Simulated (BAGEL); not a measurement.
**RI-MP2/def2-SVPD (density fitting with qzvpp-jkfit) run of CHCl2F (SMILES FC(Cl)Cl)**

Aim: the energy change on altering one bond length of CHCl2F at RI-MP2/def2-SVPD (density fitting with qzvpp-jkfit), from 2 runs. 

The results are computed with BAGEL 1.2.2.

21 further runs of the same task are left out: 21 set aside as unsound or not needed.

## Step 1: The structure to begin with

CHCl2F has 5 atoms, charge 0, and is taken as a singlet. SMILES: `FC(Cl)Cl`. Geometry: relaxed at PBE0-D4/def2-TZVP.

Bond lengths: F1–C2 1.340 Å, C2–Cl3 1.759 Å, C2–Cl4 1.759 Å, C2–H5 1.088 Å. Angles: F1–C2–Cl3 109.4°, F1–C2–Cl4 109.4°, Cl3–C2–Cl4 111.6°, F1–C2–H5 109.7°, Cl3–C2–H5 108.4°, Cl4–C2–H5 108.4°.

## Step 2: The energy at RI-MP2/def2-SVPD (density fitting with qzvpp-jkfit)

Input file input.json:

```json
{ "bagel" : [

{
  "title" : "molecule",
  "basis" : "def2-svpd.json",
  "df_basis" : "qzvpp-jkfit",
  "angstrom" : "true",
  "geometry" : [
    { "atom" : "F", "xyz" : [   -0.590600,    0.132500,    1.230400 ] },
    { "atom" : "C", "xyz" : [    0.006400,    0.099400,    0.030700 ] },
    { "atom" : "Cl", "xyz" : [    1.459900,   -0.886800,    0.126900 ] },
    { "atom" : "Cl", "xyz" : [   -1.120400,   -0.525200,   -1.167100 ] },
    { "atom" : "H", "xyz" : [    0.294600,    1.106400,   -0.262500 ] }
  ]
},
{ "title" : "hf" },
{ "title" : "mp2", "ncore" : 12 }

]}
```

The basis set def2-SVPD is read from a file made from the Basis Set Exchange's data (not shown).

The run is started by

```
$ BAGEL_NUM_THREADS=1 BAGEL input.json > input.out
```

Output:

```text
* using 1 threads per process

  ===============================================================
  ===============================================================

  *** Geometry ***

  { "atom" : "F", "xyz" : [     -1.116072,      0.250389,      2.325119 ] },
  { "atom" : "C", "xyz" : [      0.012094,      0.187839,      0.058015 ] },
  { "atom" : "Cl", "xyz" : [      2.758811,     -1.675809,      0.239806 ] },
  { "atom" : "Cl", "xyz" : [     -2.117249,     -0.992484,     -2.205499 ] },
  { "atom" : "H", "xyz" : [      0.556713,      2.090793,     -0.496053 ] },

  Number of auxiliary basis functions:      426

  Since a DF basis is specified, we compute 2- and 3-index integrals:
    o Being stored without compression. Storage requirement is 0.038 GB

  Number of basis functions:      105
  Number of electrons      :       50

    * METHOD: MOLECULE                             0.19

  *** RHF ***

  === Nuclear Repulsion ===
   211.9542605243

      * DIIS with orbital gradients will be used.

  === RHF iteration (def2-svpd.json) ===
      0      -1056.29588369          0.01655109           0.07
      1      -1056.41258165          0.01224521           0.07
      2      -1056.48493323          0.00140488           0.07
      3      -1056.48708335          0.00033694           0.07
      4      -1056.48720451          0.00011443           0.07
      5      -1056.48722577          0.00004227           0.07
      6      -1056.48722731          0.00001357           0.07
      7      -1056.48722751          0.00000323           0.07
      8      -1056.48722753          0.00000118           0.07
      9      -1056.48722753          0.00000050           0.07
     10      -1056.48722753          0.00000016           0.07
     11      -1056.48722753          0.00000005           0.07
     12      -1056.48722753          0.00000002           0.07
     13      -1056.48722753          0.00000001           0.07
    * SCF iteration converged.

    * Permanent dipole moment:
           (   -0.189622,    -0.474800,     0.245436) a.u.

    * METHOD: HF                                   1.15

  *** RHF ***

  === Nuclear Repulsion ===
   211.9542605243

      * DIIS with orbital gradients will be used.

  === RHF iteration (def2-svpd.json) ===
      0      -1056.48722753          0.00000000           0.07
    * SCF iteration converged.

    * Permanent dipole moment:
           (   -0.189622,    -0.474800,     0.245435) a.u.

  === DF-MP2 calculation ===

    * freezing 12 orbitals
    * 3-index integral transformation done
    * assembly done

      MP2 correlation energy:   -0.6292922819      0.05

      MP2 total energy:       -1057.1165198107

    * METHOD: MP2                                  0.20

  ===============================================================
```

Run time: 1.7 s. Hardware: 1 thread of Arm Neoverse V1, shared host; peak memory 0.13 GiB.

## Step 3: The distorted shape, same level

Input file input.json:

```json
{ "bagel": [

{
  "title": "molecule",
  "basis": "def2-svpd.json",
  "df_basis": "qzvpp-jkfit",
  "angstrom": "true",
  "geometry": [
    { "atom": "F", "xyz": [      -0.889116,       0.149051,       1.830283 ] },
    { "atom": "C", "xyz": [       0.006400,       0.099400,       0.030700 ] },
    { "atom": "Cl", "xyz": [       1.459900,      -0.886800,       0.126900 ] },
    { "atom": "Cl", "xyz": [      -1.120400,      -0.525200,      -1.167100 ] },
    { "atom": "H", "xyz": [       0.294600,       1.106400,      -0.262500 ] }
  ]
},

{
  "title": "hf"
},

{
  "title": "mp2",
  "ncore": 12
}

]}
```

The basis set def2-SVPD is read from a file made from the Basis Set Exchange's data (not shown).

The run is started by

```
$ BAGEL_NUM_THREADS=1 BAGEL input.json > input.out
```

Output:

```text
* using 1 threads per process

  ===============================================================
  ===============================================================

  *** Geometry ***

  { "atom" : "F", "xyz" : [     -1.680186,      0.281666,      3.458734 ] },
  { "atom" : "C", "xyz" : [      0.012094,      0.187839,      0.058015 ] },
  { "atom" : "Cl", "xyz" : [      2.758811,     -1.675809,      0.239806 ] },
  { "atom" : "Cl", "xyz" : [     -2.117249,     -0.992484,     -2.205499 ] },
  { "atom" : "H", "xyz" : [      0.556713,      2.090793,     -0.496053 ] },

  Number of auxiliary basis functions:      426

  Since a DF basis is specified, we compute 2- and 3-index integrals:
    o Being stored without compression. Storage requirement is 0.038 GB

  Number of basis functions:      105
  Number of electrons      :       50

    * METHOD: MOLECULE                             0.19

  *** RHF ***

  === Nuclear Repulsion ===
   193.1490955546

      * DIIS with orbital gradients will be used.

  === RHF iteration (def2-svpd.json) ===
      0      -1056.00124849          0.02165379           0.08
      1      -1055.87400900          0.03068832           0.08
      2      -1056.35076717          0.00220404           0.07
      3      -1056.35707739          0.00073381           0.07
      4      -1056.35814963          0.00032029           0.07
      5      -1056.35833916          0.00014626           0.07
      6      -1056.35837019          0.00005666           0.07
      7      -1056.35837460          0.00001930           0.08
      8      -1056.35837480          0.00001242           0.08
      9      -1056.35837496          0.00000351           0.08
     10      -1056.35837498          0.00000136           0.08
     11      -1056.35837498          0.00000071           0.08
     12      -1056.35837498          0.00000033           0.08
     13      -1056.35837498          0.00000011           0.08
     14      -1056.35837498          0.00000006           0.07
     15      -1056.35837498          0.00000003           0.07
     16      -1056.35837498          0.00000001           0.08
     17      -1056.35837498          0.00000000           0.07
    * SCF iteration converged.

    * Permanent dipole moment:
           (   -0.813971,    -0.170709,     1.575389) a.u.

    * METHOD: HF                                   1.53

  *** RHF ***

  === Nuclear Repulsion ===
   193.1490955546

      * DIIS with orbital gradients will be used.

  === RHF iteration (def2-svpd.json) ===
      0      -1056.35837498          0.00000000           0.07
    * SCF iteration converged.

    * Permanent dipole moment:
           (   -0.813971,    -0.170709,     1.575390) a.u.

  === DF-MP2 calculation ===

    * freezing 12 orbitals
    * 3-index integral transformation done
    * assembly done

      MP2 correlation energy:   -0.6637878273      0.05

      MP2 total energy:       -1057.0221628122

    * METHOD: MP2                                  0.21

  ===============================================================
```

It took 2.1 s on 1 thread of Arm Neoverse V1, shared host; peak memory 0.13 GiB.

## Step 4: Results

Level: RI-MP2/def2-SVPD (density fitting with qzvpp-jkfit), 12 core orbitals frozen.

| quantity | value |
| --- | --- |
| first shape: total energy | -1057.11652 Eh |
| first shape: correlation energy (12 core orbitals frozen) | -629.3 mEh |
| distorted shape: total energy | -1057.02216 Eh |
| distorted shape: correlation energy (12 core orbitals frozen) | -663.8 mEh |
| energy change with the F1–C2 bond stretched from 1.340 to 2.011 Å | 2.568 eV |

In words: One bond (distorted shape) is far stretched, which a spin-restricted single reference describes badly; perturbation theory on it can break down and give far too much correlation. With the F1–C2 bond stretched from 1.340 to 2.011 Å the energy rises by 2.57 eV (59 kcal/mol). The first shape isn't relaxed at this level, so the change isn't measured from a minimum. A restricted reference can't describe the breaking bond well at this length.
